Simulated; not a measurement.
A made-up structure of C3H2F, doublet:

C1  (-0.655, 1.065, -0.050)
C2  (0.149, -0.242, 0.011)
C3  (0.859, -1.397, 0.065)
F4  (1.606, -2.610, 0.122)
H5  (-0.996, 1.533, -1.115)
H6  (-0.963, 1.650, 0.966)
(Å)

It is relaxed with PBE-D4/def2-SVP and then PBE0-D4/def2-TZVP. Atoms count as bonded within 1.22 times the sum of their covalent radii (H–H: 0.88 Å). The end point is not checked to be a true minimum.

Does its bonding change? (Judge from chemistry; the calculation decides.)

The calculation gives: No: no bond forms or breaks.

Where it ends: The first stage lowers the energy by 1.78 eV in 5 steps. It ends as C₃H₂F ([CH2][C][C][F]):
```xyz
6
angstrom
C -0.5851 0.9511 -0.0445
C 0.1327 -0.2158 0.0101
C 0.7672 -1.2472 0.0583
F 1.4336 -2.3305 0.1090
H -0.8887 1.3689 -0.9956
H -0.8597 1.4736 0.8627
```

Labels in which every atom is bracketed show which atoms are joined, not bond orders.

For scale, one of the runs: PBE0-D4/def2-TZVP relaxation, 136 basis functions, launched by `dft run in.yaml --threads 2 --pin off --events-out ev --progress --plain --max-ram 4352MiB`. The run took about 21 s on 2 CPU threads of an Arm Neoverse V2 (shared host).
